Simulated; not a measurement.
Zinc-blende HgTe, treated with Hartree–Fock (plane waves, PAW).

Settings: plane-wave cutoff 460 eV, 8×8×8 k mesh, Fermi–Dirac smearing 0.01 eV, scalar-relativistic PAW data made under PBE.

The direct gap at Γ against volume; x = 100 ln(V/37.738 Å³). One gap is withheld.

| V (Å³/atom) | x | gap (eV) |
|---|---|---|
| 36.050 | -4.58 | 5.220 |
| 36.999 | -1.98 | 5.108 |
| 37.738 | 0.00 | 5.022 |
| 38.896 | 3.02 | 4.890 |
| 39.845 | 5.43 | ? |

Task: Fit a straight line to the rows shown, give the volume deformation potential and predict the withheld gap.

Result: Means of the 4 rows: x̄ = -0.885, ȳ = 5.0600 eV. Σ(x − x̄)(y − ȳ) = -1.3412 and Σ(x − x̄)² = 30.884, so the slope is -0.0434 eV per unit of x, and dE_g/d ln V = -4.3 eV. At x = 5.43: 5.0600 + (-0.0434) × (5.43 − (-0.885)) = 4.786 eV. The run gives 4.784 eV, 0.002 eV below the line.

Spin–orbit coupling is not included; with these elements it can move the gap by several tenths of an eV or more.

Note: the cell's volume is over a tenth larger than the measured one, since Hartree–Fock leaves out correlation and so underbinds. The wide gap is the method's too: real HgTe is a semimetal with an inverted band order.
